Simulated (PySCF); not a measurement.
# 1-fluorobutane: electronic excitations at several levels of theory

How much do the electronic excitations of 1-fluorobutane (`CCCCF`) depend on the level of theory, and what does each level cost?

The runs use PySCF 2.14.0, with density-fitted response routines of our own; the level of theory stands in each step. All values are computed, except where a source is named. Atoms count from 0, in the outputs and in this text.

### 1 The molecule as given

14 atoms, charge 0, multiplicity 1; geometry from: GFN2-xTB. The atoms were then displaced at random by about 0.01 Å, so the start is not that level's minimum.

Bonds of the start (Å): C0–C1 1.49, C1–C2 1.52, C2–C3 1.57, C3–F4 1.36, C0–H5 1.08, C0–H6 1.11, C0–H7 1.08, C1–H8 1.12, C1–H9 1.09, C2–H10 1.08, C2–H11 1.09, C3–H12 1.06, C3–H13 1.09.

### 2 Relaxing the molecule at PBE0-D3(BJ)/def2-SVP

The job: settings as JSON, then the geometry in Å.

```
{"job": {"xc": "PBE0", "basis": "def2-SVP", "d3": "d3bj", "grid": 1, "shake": 0.01, "kind": "geom"}, "charge": 0, "multiplicity": 1}
C     -1.926890    -0.067440    -0.087880
C     -0.554030    -0.223290     0.482260
C      0.510620     0.179040    -0.529320
C      1.965080     0.015950     0.044220
F      2.135570     0.879810     1.080160
H     -2.082510    -0.659890    -0.977100
H     -2.106830     0.992470    -0.376010
H     -2.683910    -0.317160     0.636190
H     -0.443150     0.400000     1.400500
H     -0.405040    -1.264880     0.783630
H      0.444990    -0.435510    -1.411270
H      0.398200     1.226700    -0.800400
H      2.670970     0.249380    -0.709840
H      2.069780    -0.990280     0.457110
```

On the command line:

```sh
> OMP_NUM_THREADS=1 python probes_run.py task.json out
```

The driver reads the jobs from task.json and runs them one after another.

Log:

```text
step   0  E = -257.20551475  max force = 0.055217
step   1  E = -257.21201945  max force = 0.007967
step   2  E = -257.21222840  max force = 0.001413
step   3  E = -257.21224069  max force = 0.000412
optimisation converged
```

Wall time 30 s (1 thread of Arm Neoverse N1, shared host); peak memory 0.48 GiB.

The steps of the relaxation:

```csv
step,energy from step 0 (eV),largest force component (eV/Å)
0,0.0000,2.8394
1,-0.1770,0.4097
2,-0.1827,0.0727
3,-0.1830,0.0212
```

Distances of close pairs at the start and the end, largest changes first:

```csv
bond,before (Å),after (Å),change (Å)
C2–C3,1.572,1.510,-0.062
C3–H12,1.059,1.103,+0.044
C2–H10,1.077,1.104,+0.027
C0–C1,1.495,1.520,+0.025
C0–H7,1.077,1.100,+0.023
C0–H5,1.080,1.102,+0.022
C3–F4,1.360,1.376,+0.017
C2–H11,1.088,1.104,+0.016
```

The next job starts from the end point, and lists it.

```csv
at the end point,value
point group (found at 0.08 Å tolerance),C1
"rotational constants (GHz, main isotopes)","12.557, 2.356, 2.175"
dipole moment (D),1.66
```

### 3 Ultraviolet spectrum: HF/def2-SVPD

The job: settings as JSON, then the geometry in Å.

```
{"job": {"kind": "uv", "xc": "HF", "basis": "def2-SVPD", "ip": true}, "charge": 0, "multiplicity": 1}
C     -1.893524    -0.056993    -0.130145
C     -0.485673    -0.235088     0.413267
C      0.597659     0.144746    -0.586454
C      1.996425     0.049521    -0.025652
F      2.151647     0.922986     1.026439
H     -2.062118    -0.679206    -1.024021
H     -2.079229     0.989980    -0.419812
H     -2.653406    -0.334319     0.615769
H     -0.350677     0.376117     1.320585
H     -0.335156    -1.283028     0.728722
H      0.538676    -0.499882    -1.481170
H      0.434020     1.177930    -0.939845
H      2.749828     0.295428    -0.793297
H      2.204554    -0.970754     0.345123
```

Method: TDDFT HF/def2-SVPD, vertical, gas phase, core orbitals frozen in the response.

Log:

```text
final grid: 104784 points
cycle   1  E = -255.8898804721  dE =  6.149e-01  |g| = 5.473e-01  |ddm| = 4.061e+00
cycle   2  E = -255.9563900863  dE = -6.651e-02  |g| = 2.798e-01  |ddm| = 8.149e-01
cycle   3  E = -255.9703133763  dE = -1.392e-02  |g| = 6.391e-02  |ddm| = 3.265e-01
cycle   4  E = -255.9714400742  dE = -1.127e-03  |g| = 1.241e-02  |ddm| = 1.039e-01
cycle   5  E = -255.9714834549  dE = -4.338e-05  |g| = 2.543e-03  |ddm| = 2.159e-02
cycle   6  E = -255.9714865189  dE = -3.064e-06  |g| = 6.910e-04  |ddm| = 8.203e-03
cycle   7  E = -255.9714867644  dE = -2.454e-07  |g| = 1.985e-04  |ddm| = 2.059e-03
cycle   8  E = -255.9714867860  dE = -2.161e-08  |g| = 6.010e-05  |ddm| = 4.728e-04
cycle   9  E = -255.9714867876  dE = -1.603e-09  |g| = 1.308e-05  |ddm| = 1.507e-04
cycle  10  E = -255.9714867877  dE = -8.242e-11  |g| = 3.306e-06  |ddm| = 4.211e-05
converged SCF energy = -255.9714867877

Static polarisability (au): isotropic 49.218, principal 45.692 47.047 54.914

Singlet excitations
state   eV       nm        f      main configurations
  1  10.3377    119.9   0.00680   H-1->L 0.63, H-1->L+1 0.09
  2  10.4913    118.2   0.00591   H->L 0.71, H-3->L+1 0.09
  3  10.7279    115.6   0.05789   H->L+1 0.47, H-3->L 0.21
  4  10.9164    113.6   0.01997   H-2->L 0.53
  5  11.0987    111.7   0.05405   H-4->L 0.15, H-2->L 0.14, H-1->L+2 0.14
  6  11.1821    110.9   0.26395   H-1->L+2 0.50, H-1->L+1 0.12
  7  11.2933    109.8   0.14564   H-2->L+1 0.33, H->L+2 0.11, H-2->L 0.10
  8  11.3086    109.6   0.14534   H->L+2 0.34, H-2->L+1 0.15
  9  11.5592    107.3   0.15139   H->L+3 0.29, H->L+2 0.20
 10  11.6053    106.8   0.06050   H-2->L+2 0.47

Triplet excitations (Tamm-Dancoff, eV): 9.6446 9.8328 9.9743 10.0865
Vertical ionisation energy (delta-SCF) = 11.3485 eV
```

Wall time 48 s (1 thread of Arm Neoverse N1, shared host); peak memory 0.73 GiB.

Frontier orbitals and where they lie:

```csv
orbital,eV,atoms
HOMO−3,-13.90,"C0 19 %, C3 17 %, F4 11 %"
HOMO−2,-13.10,"C2 19 %, C1 17 %, C3 17 %"
HOMO−1,-12.84,"C1 27 %, C0 14 %, C2 13 %"
HOMO,-12.76,"C1 21 %, C2 21 %, C0 12 %"
LUMO,2.77,"C0 17 %, C3 15 %, C2 12 %"
LUMO+1,3.13,"C0 20 %, C3 17 %, H12 11 %"
LUMO+2,3.45,"H9 15 %, C1 12 %, H11 11 %"
```

With each of the 10 states as a Gaussian band of 0.4 eV half-width at 1/e, the curve within the window shown has maxima at 110 nm (ε 29,000) L/(mol cm). Beyond the last state computed it falls off for lack of states. The curve at chosen wavelengths:

nm, ε (L/mol/cm) and a bar:
```
      104       5945 ######
      105      10110 ##########
      106      15278 ################
      107      20757 #####################
      108      25552 ##########################
      109      28620 #############################
      110      29243 ##############################
      111      27342 ############################
      112      23523 ########################
      113      18795 ###################
      114      14134 ##############
      115      10173 ##########
      116       7132 #######
      117       4937 #####
      118       3398 ###
      119       2323 ##
      120       1570 ##
      121       1042 #
      122        675 #
      123        425 
      124        259 
      125        152 
      126         86 
      127         46
```

Further results of this job:

```csv
property,computed
dipole moment (D),1.96
polarisability (Å³),7.29
HOMO–LUMO gap (eV),15.54
−ε(HOMO) (eV),12.76
```

### 4 Ultraviolet spectrum: LDA/def2-SVPD

The job, as its differences from that of step 3:

```diff
@@ -1,2 +1,2 @@
-{"job": {"kind": "uv", "xc": "HF", "basis": "def2-SVPD", "ip": true}, "charge": 0, "multiplicity": 1}
+{"job": {"kind": "uv", "xc": "LDA", "basis": "def2-SVPD", "ip": true}, "charge": 0, "multiplicity": 1}
 C     -1.893524    -0.056993    -0.130145
```

Method: TDDFT LDA/def2-SVPD, vertical, gas phase, core orbitals frozen in the response.

Log:

```text
coarse grid: 11016 points
cycle   1  E = -255.2451826629  dE =  1.301e-01  |g| = 5.902e-01  |ddm| = 4.647e+00
cycle   2  E = -255.0894434981  dE =  1.557e-01  |g| = 1.021e+00  |ddm| = 1.564e+00
cycle   3  E = -255.3326757596  dE = -2.432e-01  |g| = 9.571e-02  |ddm| = 9.913e-01
cycle   4  E = -255.3339358240  dE = -1.260e-03  |g| = 5.314e-02  |ddm| = 1.464e-01
cycle   5  E = -255.3344578406  dE = -5.220e-04  |g| = 8.953e-03  |ddm| = 5.525e-02
cycle   6  E = -255.3344732318  dE = -1.539e-05  |g| = 3.807e-03  |ddm| = 1.860e-02
cycle   7  E = -255.3344765014  dE = -3.270e-06  |g| = 4.379e-04  |ddm| = 4.380e-03
final grid: 104784 points
cycle   8  E = -255.3794998630  dE = -5.673e-05  |g| = 4.558e-03  |ddm| = 1.240e-01
cycle   9  E = -255.3794904852  dE =  9.378e-06  |g| = 8.188e-03  |ddm| = 1.119e-02
cycle  10  E = -255.3795043753  dE = -1.389e-05  |g| = 8.509e-04  |ddm| = 7.051e-03
cycle  11  E = -255.3795045014  dE = -1.261e-07  |g| = 2.507e-04  |ddm| = 9.724e-04
cycle  12  E = -255.3795045139  dE = -1.249e-08  |g| = 3.945e-05  |ddm| = 2.679e-04
cycle  13  E = -255.3795045142  dE = -2.769e-10  |g| = 2.242e-05  |ddm| = 8.364e-05
converged SCF energy = -255.3795045142

Static polarisability (au): isotropic 55.610, principal 50.672 52.673 63.484

Singlet excitations
state   eV       nm        f      main configurations
  1   7.6966    161.1   0.00244   H->L 1.00
  2   7.8860    157.2   0.00208   H-1->L 0.88, H-2->L 0.12
  3   7.9684    155.6   0.01598   H-2->L 0.87, H-1->L 0.12
  4   8.1334    152.4   0.01789   H->L+1 0.99
  5   8.3059    149.3   0.03596   H-1->L+1 0.97
  6   8.3757    148.0   0.02577   H-2->L+1 0.97
  7   8.4354    147.0   0.01475   H->L+2 0.96
  8   8.5455    145.1   0.01839   H-3->L 0.98
  9   8.6130    144.0   0.06086   H-1->L+2 0.98
 10   8.6800    142.8   0.02408   H-2->L+2 0.97

Triplet excitations (Tamm-Dancoff, eV): 7.6028 7.7530 7.8274 8.0232
Vertical ionisation energy (delta-SCF) = 10.6903 eV
```

It took 2 min on 1 thread of Arm Neoverse N1, shared host; peak memory 0.56 GiB.

In short: HOMO -7.64 eV, LUMO 0.03 eV; lowest singlet 7.70 eV.

### 5 TDDFT and polarisability: PBE/def2-SVPD

The job, as its differences from that of step 4:

```diff
@@ -1,2 +1,2 @@
-{"job": {"kind": "uv", "xc": "LDA", "basis": "def2-SVPD", "ip": true}, "charge": 0, "multiplicity": 1}
+{"job": {"kind": "uv", "xc": "PBE", "basis": "def2-SVPD", "ip": true}, "charge": 0, "multiplicity": 1}
 C     -1.893524    -0.056993    -0.130145
```

Level: TDDFT PBE/def2-SVPD, vertical, gas phase, core orbitals frozen in the response.

Log:

```text
coarse grid: 11016 points
cycle   1  E = -257.0586912075  dE =  1.293e-01  |g| = 5.752e-01  |ddm| = 4.608e+00
cycle   2  E = -256.9177824889  dE =  1.409e-01  |g| = 9.932e-01  |ddm| = 1.517e+00
cycle   3  E = -257.1392663641  dE = -2.215e-01  |g| = 1.003e-01  |ddm| = 9.479e-01
cycle   4  E = -257.1408059309  dE = -1.540e-03  |g| = 4.944e-02  |ddm| = 1.406e-01
cycle   5  E = -257.1412805933  dE = -4.747e-04  |g| = 7.729e-03  |ddm| = 5.220e-02
cycle   6  E = -257.1412924463  dE = -1.185e-05  |g| = 3.335e-03  |ddm| = 1.679e-02
cycle   7  E = -257.1412950198  dE = -2.574e-06  |g| = 3.955e-04  |ddm| = 4.012e-03
final grid: 104784 points
cycle   8  E = -257.1905841222  dE = -3.693e-05  |g| = 1.398e-02  |ddm| = 1.363e-01
cycle   9  E = -257.1904973440  dE =  8.678e-05  |g| = 2.416e-02  |ddm| = 3.644e-02
cycle  10  E = -257.1906305354  dE = -1.332e-04  |g| = 2.475e-03  |ddm| = 2.277e-02
cycle  11  E = -257.1906316483  dE = -1.113e-06  |g| = 3.376e-04  |ddm| = 2.283e-03
cycle  12  E = -257.1906316703  dE = -2.199e-08  |g| = 9.059e-05  |ddm| = 5.739e-04
cycle  13  E = -257.1906316722  dE = -1.867e-09  |g| = 2.439e-05  |ddm| = 1.394e-04
cycle  14  E = -257.1906316723  dE = -1.387e-10  |g| = 3.506e-06  |ddm| = 3.428e-05
converged SCF energy = -257.1906316723

Static polarisability (au): isotropic 54.774, principal 49.973 51.889 62.459

Singlet excitations
state   eV       nm        f      main configurations
  1   7.7018    161.0   0.00137   H->L 1.00
  2   7.8940    157.1   0.00745   H-1->L 0.99
  3   8.0123    154.7   0.01045   H-2->L 0.99
  4   8.1114    152.9   0.02119   H->L+1 0.99
  5   8.2569    150.2   0.04919   H-1->L+1 0.98
  6   8.4052    147.5   0.00423   H-2->L+1 1.00
  7   8.4134    147.4   0.00850   H->L+2 0.98
  8   8.5553    144.9   0.00855   H-3->L 0.89, H-1->L+2 0.09
  9   8.5692    144.7   0.05048   H-1->L+2 0.89, H-3->L 0.09
 10   8.7279    142.1   0.02787   H-2->L+2 0.92

Triplet excitations (Tamm-Dancoff, eV): 7.5832 7.7221 7.8500 7.9661
Vertical ionisation energy (delta-SCF) = 10.9173 eV
```

Wall time 3.5 min (1 thread of Arm Neoverse N1, shared host); peak memory 0.65 GiB.

Key values: HOMO -7.57 eV, LUMO 0.10 eV; lowest singlet 7.70 eV.

### 6 Excited states and response: B3LYP/def2-SVPD

The job, as its differences from that of step 5:

```diff
@@ -1,2 +1,2 @@
-{"job": {"kind": "uv", "xc": "PBE", "basis": "def2-SVPD", "ip": true}, "charge": 0, "multiplicity": 1}
+{"job": {"kind": "uv", "xc": "B3LYP", "basis": "def2-SVPD", "ip": true}, "charge": 0, "multiplicity": 1}
 C     -1.893524    -0.056993    -0.130145
```

With the program's defaults for keys left out, this is: TDDFT B3LYP/def2-SVPD, vertical, gas phase, core orbitals frozen in the response.

Log:

```text
coarse grid: 11016 points
cycle   1  E = -257.4179601865  dE =  2.008e-01  |g| = 5.119e-01  |ddm| = 4.673e+00
cycle   2  E = -257.3698619827  dE =  4.810e-02  |g| = 7.374e-01  |ddm| = 1.200e+00
cycle   3  E = -257.4745372404  dE = -1.047e-01  |g| = 6.947e-02  |ddm| = 6.383e-01
cycle   4  E = -257.4752513494  dE = -7.141e-04  |g| = 3.214e-02  |ddm| = 9.420e-02
cycle   5  E = -257.4754749013  dE = -2.236e-04  |g| = 4.805e-03  |ddm| = 3.705e-02
cycle   6  E = -257.4754797356  dE = -4.834e-06  |g| = 1.540e-03  |ddm| = 9.753e-03
final grid: 104784 points
cycle   7  E = -257.5185838721  dE = -3.926e-05  |g| = 6.441e-03  |ddm| = 1.056e-01
cycle   8  E = -257.5185752769  dE =  8.595e-06  |g| = 9.174e-03  |ddm| = 1.642e-02
cycle   9  E = -257.5185931664  dE = -1.789e-05  |g| = 6.973e-04  |ddm| = 8.600e-03
cycle  10  E = -257.5185932506  dE = -8.425e-08  |g| = 1.866e-04  |ddm| = 7.762e-04
cycle  11  E = -257.5185932576  dE = -6.947e-09  |g| = 3.288e-05  |ddm| = 2.400e-04
cycle  12  E = -257.5185932578  dE = -2.235e-10  |g| = 1.463e-05  |ddm| = 6.756e-05
converged SCF energy = -257.5185932578

Static polarisability (au): isotropic 53.097, principal 48.735 50.456 60.099

Singlet excitations
state   eV       nm        f      main configurations
  1   8.4666    146.4   0.00266   H->L 0.96
  2   8.6191    143.8   0.00442   H-1->L 0.77, H-2->L 0.18
  3   8.7149    142.3   0.01213   H-2->L 0.74, H-1->L 0.16
  4   8.8940    139.4   0.04076   H->L+1 0.87
  5   9.0944    136.3   0.03658   H-1->L+1 0.82
  6   9.1515    135.5   0.02690   H-2->L+1 0.90
  7   9.1854    135.0   0.01248   H->L+2 0.93
  8   9.3534    132.6   0.07679   H-1->L+2 0.87
  9   9.3856    132.1   0.03546   H-3->L 0.77
 10   9.4055    131.8   0.03891   H-2->L+2 0.91

Triplet excitations (Tamm-Dancoff, eV): 8.2952 8.4097 8.4955 8.6844
Vertical ionisation energy (delta-SCF) = 11.1795 eV
```

It took 3.5 min on 1 thread of Arm Neoverse N1, shared host; peak memory 0.76 GiB.

Key values: HOMO -8.92 eV, LUMO 0.49 eV; lowest singlet 8.47 eV.

### 7 TDDFT and polarisability: PBE0/def2-SVPD

The job, as its differences from that of step 6:

```diff
@@ -1,2 +1,2 @@
-{"job": {"kind": "uv", "xc": "B3LYP", "basis": "def2-SVPD", "ip": true}, "charge": 0, "multiplicity": 1}
+{"job": {"kind": "uv", "xc": "PBE0", "basis": "def2-SVPD", "ip": true}, "charge": 0, "multiplicity": 1}
 C     -1.893524    -0.056993    -0.130145
```

Level: TDDFT PBE0/def2-SVPD, vertical, gas phase, core orbitals frozen in the response.

Log:

```text
coarse grid: 11016 points
cycle   1  E = -257.1396463554  dE =  2.212e-01  |g| = 4.669e-01  |ddm| = 4.306e+00
cycle   2  E = -257.1122150465  dE =  2.743e-02  |g| = 6.272e-01  |ddm| = 1.060e+00
cycle   3  E = -257.1861359120  dE = -7.392e-02  |g| = 5.631e-02  |ddm| = 5.447e-01
cycle   4  E = -257.1865969217  dE = -4.610e-04  |g| = 2.640e-02  |ddm| = 7.379e-02
cycle   5  E = -257.1867512276  dE = -1.543e-04  |g| = 4.004e-03  |ddm| = 3.131e-02
cycle   6  E = -257.1867546158  dE = -3.388e-06  |g| = 1.143e-03  |ddm| = 7.894e-03
final grid: 104784 points
cycle   7  E = -257.2229106694  dE = -3.334e-05  |g| = 7.840e-03  |ddm| = 9.596e-02
cycle   8  E = -257.2229030204  dE =  7.649e-06  |g| = 9.924e-03  |ddm| = 1.996e-02
cycle   9  E = -257.2229257116  dE = -2.269e-05  |g| = 8.590e-04  |ddm| = 1.005e-02
cycle  10  E = -257.2229258374  dE = -1.258e-07  |g| = 1.855e-04  |ddm| = 8.566e-04
cycle  11  E = -257.2229258434  dE = -5.988e-09  |g| = 4.352e-05  |ddm| = 2.562e-04
cycle  12  E = -257.2229258438  dE = -4.054e-10  |g| = 1.682e-05  |ddm| = 8.670e-05
converged SCF energy = -257.2229258438

Static polarisability (au): isotropic 52.592, principal 48.192 49.944 59.641

Singlet excitations
state   eV       nm        f      main configurations
  1   8.7222    142.1   0.00379   H->L 0.93
  2   8.8277    140.4   0.00578   H-1->L 0.87
  3   8.9791    138.1   0.01059   H-2->L 0.81
  4   9.1564    135.4   0.04320   H->L+1 0.81, H-3->L 0.09
  5   9.3612    132.4   0.02434   H-1->L+1 0.82
  6   9.4330    131.4   0.04435   H-2->L+1 0.81
  7   9.4462    131.3   0.01990   H->L+2 0.86
  8   9.5891    129.3   0.09462   H-1->L+2 0.90
  9   9.6588    128.4   0.05112   H-2->L+2 0.87
 10   9.6929    127.9   0.03161   H-3->L 0.48, H->L+3 0.28

Triplet excitations (Tamm-Dancoff, eV): 8.4923 8.5664 8.7101 8.8792
Vertical ionisation energy (delta-SCF) = 11.2012 eV
```

Wall time 3.1 min (1 thread of Arm Neoverse N1, shared host); peak memory 0.76 GiB.

In short: HOMO -9.12 eV, LUMO 0.80 eV; lowest singlet 8.72 eV.

### 8 TDDFT and polarisability: BHandHLYP/def2-SVPD

The job, as its differences from that of step 7:

```diff
@@ -1,2 +1,2 @@
-{"job": {"kind": "uv", "xc": "PBE0", "basis": "def2-SVPD", "ip": true}, "charge": 0, "multiplicity": 1}
+{"job": {"kind": "uv", "xc": "BHandHLYP", "basis": "def2-SVPD", "ip": true}, "charge": 0, "multiplicity": 1}
 C     -1.893524    -0.056993    -0.130145
```

With the program's defaults for keys left out, this is: TDDFT BHandHLYP/def2-SVPD, vertical, gas phase, core orbitals frozen in the response.

Log:

```text
coarse grid: 11016 points
cycle   1  E = -257.2945263162  dE =  3.395e-01  |g| = 4.614e-01  |ddm| = 4.326e+00
cycle   2  E = -257.3021141629  dE = -7.588e-03  |g| = 4.719e-01  |ddm| = 9.180e-01
cycle   3  E = -257.3393157911  dE = -3.720e-02  |g| = 4.485e-02  |ddm| = 4.021e-01
cycle   4  E = -257.3396254668  dE = -3.097e-04  |g| = 1.930e-02  |ddm| = 5.649e-02
cycle   5  E = -257.3397116558  dE = -8.619e-05  |g| = 3.653e-03  |ddm| = 2.765e-02
cycle   6  E = -257.3397149232  dE = -3.267e-06  |g| = 4.717e-04  |ddm| = 5.607e-03
final grid: 104784 points
cycle   7  E = -257.3685392366  dE = -1.913e-05  |g| = 3.016e-03  |ddm| = 6.377e-02
cycle   8  E = -257.3685395390  dE = -3.023e-07  |g| = 2.940e-03  |ddm| = 8.838e-03
cycle   9  E = -257.3685413213  dE = -1.782e-06  |g| = 2.551e-04  |ddm| = 2.810e-03
cycle  10  E = -257.3685413306  dE = -9.285e-09  |g| = 1.250e-04  |ddm| = 3.797e-04
cycle  11  E = -257.3685413339  dE = -3.270e-09  |g| = 1.280e-05  |ddm| = 1.700e-04
cycle  12  E = -257.3685413339  dE = -4.587e-11  |g| = 5.482e-06  |ddm| = 2.774e-05
converged SCF energy = -257.3685413339

Static polarisability (au): isotropic 51.133, principal 47.131 48.696 57.573

Singlet excitations
state   eV       nm        f      main configurations
  1   9.3633    132.4   0.00463   H->L 0.81
  2   9.3848    132.1   0.00610   H-1->L 0.78
  3   9.6587    128.4   0.00937   H-2->L 0.67
  4   9.7622    127.0   0.05175   H->L+1 0.62, H-3->L 0.14, H-2->L 0.10
  5  10.0367    123.5   0.01723   H-1->L+1 0.53, H-2->L 0.08
  6  10.1165    122.6   0.07041   H-2->L+1 0.60
  7  10.1169    122.6   0.02586   H->L+2 0.72
  8  10.2085    121.5   0.15134   H-1->L+2 0.79, H-1->L+1 0.10
  9  10.3390    119.9   0.04399   H-2->L+2 0.55, H->L+3 0.09, H->L+2 0.08
 10  10.3704    119.6   0.04961   H->L+3 0.53, H-2->L+2 0.15, H->L+2 0.10

Triplet excitations (Tamm-Dancoff, eV): 9.0558 9.0851 9.3520 9.4011
Vertical ionisation energy (delta-SCF) = 11.6431 eV
```

Wall time 4.3 min (1 thread of Arm Neoverse N1, shared host); peak memory 0.76 GiB.

Key values: HOMO -10.59 eV, LUMO 1.26 eV; lowest singlet 9.36 eV.

### 9 Excited states and response: CAM-B3LYP/def2-SVPD

The job, as its differences from that of step 8:

```diff
@@ -1,2 +1,2 @@
-{"job": {"kind": "uv", "xc": "BHandHLYP", "basis": "def2-SVPD", "ip": true}, "charge": 0, "multiplicity": 1}
+{"job": {"kind": "uv", "xc": "CAM-B3LYP", "basis": "def2-SVPD", "ip": true}, "charge": 0, "multiplicity": 1}
 C     -1.893524    -0.056993    -0.130145
```

With the program's defaults for keys left out, this is: TDDFT CAM-B3LYP/def2-SVPD, vertical, gas phase, core orbitals frozen in the response.

Log:

```text
coarse grid: 11016 points
cycle   1  E = -257.3033221074  dE =  3.430e-01  |g| = 4.701e-01  |ddm| = 4.530e+00
cycle   2  E = -257.2961943872  dE =  7.128e-03  |g| = 5.618e-01  |ddm| = 9.395e-01
cycle   3  E = -257.3475619691  dE = -5.137e-02  |g| = 4.674e-02  |ddm| = 4.395e-01
cycle   4  E = -257.3478795098  dE = -3.175e-04  |g| = 2.208e-02  |ddm| = 6.906e-02
cycle   5  E = -257.3479911235  dE = -1.116e-04  |g| = 3.888e-03  |ddm| = 3.010e-02
cycle   6  E = -257.3479947906  dE = -3.667e-06  |g| = 5.192e-04  |ddm| = 6.384e-03
final grid: 104784 points
cycle   7  E = -257.3927152599  dE = -3.043e-05  |g| = 3.995e-03  |ddm| = 6.165e-02
cycle   8  E = -257.3927149987  dE =  2.612e-07  |g| = 4.435e-03  |ddm| = 1.065e-02
cycle   9  E = -257.3927187184  dE = -3.720e-06  |g| = 4.222e-04  |ddm| = 3.814e-03
cycle  10  E = -257.3927187464  dE = -2.803e-08  |g| = 1.695e-04  |ddm| = 5.709e-04
cycle  11  E = -257.3927187527  dE = -6.244e-09  |g| = 1.938e-05  |ddm| = 2.483e-04
cycle  12  E = -257.3927187528  dE = -1.005e-10  |g| = 7.988e-06  |ddm| = 4.203e-05
converged SCF energy = -257.3927187528

Static polarisability (au): isotropic 52.366, principal 48.250 49.857 58.991

Singlet excitations
state   eV       nm        f      main configurations
  1   8.9307    138.8   0.00630   H->L 0.80, H->L+1 0.08
  2   9.0208    137.4   0.00619   H-1->L 0.79
  3   9.1831    135.0   0.00937   H-2->L 0.66, H-2->L+1 0.09, H-1->L+1 0.08
  4   9.3672    132.4   0.04471   H->L+1 0.56, H-3->L 0.20
  5   9.6516    128.5   0.00136   H->L+2 0.43, H-1->L+1 0.20
  6   9.6866    128.0   0.04512   H-1->L+1 0.25, H->L+2 0.13, H-2->L 0.13
  7   9.7035    127.8   0.02311   H-2->L+1 0.38, H-4->L 0.11, H-1->L+2 0.10
  8   9.8270    126.2   0.07091   H-1->L+2 0.59, H-2->L+1 0.12
  9   9.8924    125.3   0.07749   H-2->L+2 0.65, H-1->L+2 0.09
 10   9.9265    124.9   0.05471   H->L+3 0.54, H->L+2 0.22

Triplet excitations (Tamm-Dancoff, eV): 8.6782 8.7442 8.9160 9.0622
Vertical ionisation energy (delta-SCF) = 11.5193 eV
```

Run time: 4.7 min. Hardware: 1 thread of Arm Neoverse N1, shared host; peak memory 0.89 GiB.

Key values: HOMO -10.58 eV, LUMO 1.42 eV; lowest singlet 8.93 eV.

[end of part 1 of 2]
